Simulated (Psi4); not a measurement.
# O2 (oxygen) at UPBE/def2-TZVPD (sweep point 8)

What is the vertical ionisation energy of O2 (oxygen) at UPBE/def2-TZVPD (sweep point 8)? Input form: a Python script.

The calculation is run with Psi4 1.11.

4 further runs of the same task are left out: 4 set aside as unsound or not needed.

## Step 1: The structure to begin with

O2 has 2 atoms, charge 0, and is taken as a triplet. SMILES: `O=O`. Geometry: relaxed at GFN2-xTB.

Bond lengths: O1–O2 1.210 Å.

## Step 2: A single-point energy at UPBE/def2-TZVPD (sweep point 8)

run.py reads:

```python
import psi4

psi4.set_memory(1600000000)
psi4.set_num_threads(1)
psi4.set_output_file('output.dat', False)

molecule = psi4.geometry("""
0 3
O      0.97685613    -0.31603780     0.50313958
O     -0.97685613     0.31603780    -0.50313958
units bohr
symmetry c1
""")

psi4.set_options(dict(reference='uks', puream=True, scf_type='pk', dft_radial_points=250, dft_spherical_points=1202, maxiter=150))

e_tot, wfn = psi4.energy('pbe/def2-TZVPD', return_wfn=True)
print(f'total energy {e_tot:.8f} hartree = {e_tot * 27.211386:.5f} eV')
```

The run is started by

```sh
$ python run.py
```

output.dat (excerpt; [...] marks lines left out):

```text
[...]
  Running in c1 symmetry.
[...]
  Nuclear repulsion =   27.987630427800006
[...]
  Multiplicity = 3
[...]
  Nalpha       = 9
  Nbeta        = 7
[...]
    Number of basis functions: 80
[...]
   @UKS iter   1:  -150.22230834356384   -2.59865e-01   3.58856e-03 ADIIS/DIIS
[...]
   @UKS iter   6:  -150.25006707614256   -6.25354e-08   5.77562e-07 DIIS
[...]
   @S^2 Observed:                2.004568414E+00
[...]
    Orbital Energies [Eh]
    ---------------------
    Alpha Occupied:
       1A    -18.904631     2A    -18.904610     3A     -1.208316
       4A     -0.753852     5A     -0.498555     6A     -0.497466
       7A     -0.497466     8A     -0.251316     9A     -0.251316
    Alpha Virtual:
      10A      0.031670    11A      0.035217    12A      0.061121
      13A      0.061121    14A      0.109883    15A      0.115389
      16A      0.115389    17A      0.146370    18A      0.253032
      19A      0.285078    20A      0.285078    21A      0.386670
      22A      0.433749    23A      0.435901    24A      0.435901
      25A      0.440874    26A      0.440874    27A      0.458816
[...]
  @UKS Final Energy:  -150.25006707614256
   => Energetics <=
    Nuclear Repulsion Energy =             27.9876304278000063
    One-Electron Energy =                -261.7155159144225536
    Two-Electron Energy =                 100.3631216794756114
    DFT Exchange-Correlation Energy =     -16.8853032689956279
    Empirical Dispersion Energy =           0.0000000000000000
    VV10 Nonlocal Energy =                  0.0000000000000000
    Total Energy =                       -150.2500670761425567
[...]
 Multipole Moments:
 ------------------------------------------------------------------------------------
     Multipole            Electronic (a.u.)      Nuclear  (a.u.)        Total (a.u.)
 ------------------------------------------------------------------------------------
 L = 1.  Multiply by 2.5417464519 to convert [e a0] to [Debye]
 Dipole X            :          0.0000000            0.0000000            0.0000000
 Dipole Y            :         -0.0000000            0.0000000           -0.0000000
 Dipole Z            :          0.0000000            0.0000000            0.0000000
 Magnitude           :                                                    0.0000000
[...]
```

On the terminal:

```text
total energy -150.25006708 hartree = -4088.51257 eV
```

Run time: 20 s. Hardware: 1 thread of AMD EPYC 7B13 (Zen 3), shared host; peak memory 0.95 GiB.

## Step 3: The doublet cation, same level

run.py reads:

```python
import psi4

psi4.set_memory(1600000000)
psi4.set_num_threads(1)
psi4.core.set_output_file('run.log', False)

mol = psi4.geometry("""
1 2
O      0.97685613    -0.31603780     0.50313958
O     -0.97685613     0.31603780    -0.50313958
units au
symmetry c1
""")

psi4.set_options({
    'reference': 'uks',
    'puream': True,
    'scf_type': 'pk',
    'dft_radial_points': 250,
    'dft_spherical_points': 1202,
    'maxiter': 150,
})

e_tot, wfn = psi4.energy('pbe/def2-TZVPD', molecule=mol, return_wfn=True)
print(f'total energy {e_tot:.8f} hartree = {e_tot * 27.211386:.5f} eV')
for k, v in sorted(psi4.core.scalar_variables().items()):
    print(f'{k:45s} {v:18.10f}')
```

The run is started by

```sh
$ python run.py
```

run.log (excerpt; [...] marks lines left out):

```text
[...]
  Running in c1 symmetry.
[...]
  Nuclear repulsion =   27.987630427800006
[...]
  Multiplicity = 2
[...]
  Nalpha       = 8
  Nbeta        = 7
[...]
    Number of basis functions: 80
[...]
   @UKS iter   1:  -149.76927723950780    1.93166e-01   2.56452e-03 ADIIS/DIIS
[...]
   @UKS iter   6:  -149.78817605000961   -1.75293e-07   1.93921e-07 DIIS
[...]
   @S^2 Observed:                7.514965060E-01
[...]
    Orbital Energies [Eh]
    ---------------------
    Alpha Occupied:
       1A    -19.420471     2A    -19.420447     3A     -1.666638
       4A     -1.186361     5A     -0.933315     6A     -0.933159
       7A     -0.929401     8A     -0.688528
    Alpha Virtual:
       9A     -0.678846    10A     -0.299813    11A     -0.201734
      12A     -0.139143    13A     -0.138962    14A     -0.120928
      15A     -0.074343    16A     -0.053840    17A     -0.051760
      18A      0.010783    19A      0.011241    20A      0.050985
      21A      0.154065    22A      0.181628    23A      0.183604
      24A      0.201045    25A      0.206140    26A      0.208314
[...]
  @UKS Final Energy:  -149.78817605000961
   => Energetics <=
    Nuclear Repulsion Energy =             27.9876304278000063
    One-Electron Energy =                -254.3333670141255993
    Two-Electron Energy =                  92.9598520794066587
    DFT Exchange-Correlation Energy =     -16.4022915430906941
    Empirical Dispersion Energy =           0.0000000000000000
    VV10 Nonlocal Energy =                  0.0000000000000000
    Total Energy =                       -149.7881760500096107
[...]
 Multipole Moments:
 ------------------------------------------------------------------------------------
     Multipole            Electronic (a.u.)      Nuclear  (a.u.)        Total (a.u.)
 ------------------------------------------------------------------------------------
 L = 1.  Multiply by 2.5417464519 to convert [e a0] to [Debye]
 Dipole X            :          0.0000000            0.0000000            0.0000000
 Dipole Y            :         -0.0000000            0.0000000           -0.0000000
 Dipole Z            :         -0.0000000            0.0000000           -0.0000000
 Magnitude           :                                                    0.0000000
[...]
```

Standard output:

```text
total energy -149.78817605 hartree = -4075.94388 eV
CURRENT ENERGY                                   -149.7881760500
CURRENT REFERENCE ENERGY                         -149.7881760500
DD SOLVATION ENERGY                                 0.0000000000
DFT FUNCTIONAL TOTAL ENERGY                      -149.7881760500
DFT TOTAL ENERGY                                 -149.7881760500
DFT VV10 ENERGY                                     0.0000000000
DFT XC ENERGY                                     -16.4022915431
GRID ELECTRONS ALPHA                                8.0000000003
GRID ELECTRONS BETA                                 7.0000000003
GRID ELECTRONS TOTAL                               15.0000000007
NUCLEAR REPULSION ENERGY                           27.9876304278
ONE-ELECTRON ENERGY                              -254.3333670141
PCM POLARIZATION ENERGY                             0.0000000000
PE ENERGY                                           0.0000000000
SCF ITERATION ENERGY                             -149.7881760500
SCF ITERATIONS                                      6.0000000000
SCF TOTAL ENERGY                                 -149.7881760500
TWO-ELECTRON ENERGY                                92.9598520794
XC GRID RADIAL POINTS                             250.0000000000
XC GRID SPHERICAL POINTS                         1202.0000000000
XC GRID TOTAL POINTS                           584652.0000000000
```

It took 19 s on 1 thread of AMD EPYC 7B13 (Zen 3), shared host; peak memory 0.95 GiB.

## Step 4: Results

At UPBE/def2-TZVPD (sweep point 8):

| quantity | value |
| --- | --- |
| triplet O2: total energy | -150.25007 Eh |
| triplet O2: dipole moment | 0.00 D |
| triplet O2: HOMO energy (highest over α and β) | -6.84 eV |
| triplet O2: LUMO energy (lowest over α and β) | -4.53 eV |
| triplet O2: ⟨S²⟩ | 2.005 |
| doublet cation: total energy | -149.78818 Eh |
| doublet cation: HOMO energy (highest over α and β) | -18.74 eV |
| doublet cation: LUMO energy (lowest over α and β) | -18.47 eV |
| doublet cation: ⟨S²⟩ | 0.751 |
| vertical ionisation energy (to the doublet cation) | 12.569 eV |

In words: Removing an electron at fixed nuclei costs 12.57 eV (1213 kJ/mol).
